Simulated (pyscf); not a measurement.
H₃C–SiH•–CH₃ (SMILES C[SiH]C) + CH₄ (SMILES C) -> H₃C–SiH₂–CH₃ (SMILES C[SiH2]C) + CH₃• (SMILES [CH3]), a hydrogen abstraction (doublet surface; C–H broken, H–Si formed). PySCF, gas phase, ωB97X-D3(BJ)/def2-SVP geometries. Energies in kcal/mol from the separated reactants.

Small-basis levels: PySCF, no dispersion term, spherical d functions. AM1 to PM7: differences of heats of formation from MOPAC, which are fitted to 298 K values and so differ in kind from electronic energies by zero-point and thermal terms. Open shells are spin-unrestricted. 

```csv
level,barrier,reaction energy
MP2/6-31G*,31.3,+18.0
SVWN5/6-31G*,?,+24.0
B3LYP/3-21G,24.8,+21.9
B3LYP/6-31G*,23.8,+17.0
AM1,25.7,+20.4
PM3,?,+15.9
PM7,28.9,+20.8
ωB97M-D3(BJ)/def2-TZVP,?,+13.7
```

Task: What belongs in the gaps?

Result: 
- SVWN5/6-31G*, barrier: 17.3
- PM3, barrier: 10.8
- ωB97M-D3(BJ)/def2-TZVP, barrier: 22.7

Against the last row the barrier runs from -11.9 (PM3) to +8.6 kcal/mol (MP2/6-31G*). At SVWN5/6-31G*, PM3 this geometry lies under one side, so the entry may be no barrier of that level: it is a single point on another level's saddle. ωB97M-D3(BJ)/def2-TZVP has limits of its own. One saddle was located; it need not be the lowest between these sides. The angle at the transferred H is 177°.
